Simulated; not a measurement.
The input, for the program:

```yaml
crystal:
  periodic: [false, false, false]
  atoms:
    - {symbol: N, position_ang: [0.000000, 0.000000, 1.795300]}
    - {symbol: Al, position_ang: [0.000000, 0.000000, 0.000000]}
    - {symbol: N, position_ang: [0.000000, 0.000000, -1.795300]}
basis:
  gaussian: {orbitals: cc-pVDZ}
total_charge: 1
magnetization: {spin_polarized: true, initial_magnetization: 2}
hamiltonian: {xc: {name: PBE}}
correlation: {method: rpa, electrons: outside_noble_gas}
```

```sh
$ dft run in.yaml --threads 1 --pin off --events-out ev --progress --plain --max-ram 2393MiB
```

Output:

```
454 factors; integrals over basis functions are off by at most 3.3e-4 eV
mean field evaluation 1: about -9540.5845 eV, gradient 4.5e1 eV
mean field evaluation 2: about -9540.5785 eV, gradient 4.5e1 eV
mean field evaluation 4: about -9551.4499 eV, gradient 8.3e0 eV
mean field evaluation 8: about -9551.7617 eV, gradient 7.1e0 eV
mean field evaluation 16: about -9553.6883 eV, gradient 3.0e-1 eV
mean field evaluation 32: about -9553.6895 eV, gradient 2.6e-1 eV
mean field evaluation 64: about -9552.3478 eV, gradient 5.1e0 eV
mean field evaluation 96: about -9552.3615 eV, gradient 4.6e0 eV
mean field evaluation 128: about -9553.6867 eV, gradient 3.3e-1 eV
mean field evaluation 160: about -9552.6014 eV, gradient 1.3e0 eV
mean field -9553.68900940 eV, -351.0915953724 hartree, gradient 9.2e-6 eV, S^2 2.971710; 14 other end points of the search recorded, 0 dependent functions left out
7 core orbitals not correlated: weight in the atoms' cores, before any rotation towards them, 1.000 or more for the frozen orbitals, at most 0.000 for the correlated occupied ones
reference -9533.14716368 eV, -350.3366964661 hartree; 7, 5 occupied and 32, 34 virtual orbitals, 454 factors
Total energy: -9545.46166407 eV, -350.7892460081 hartree
```

Ran on 1 thread of Intel Xeon 6975P-C, shared host: 6.5 s wall, 0.12 GiB peak host memory.
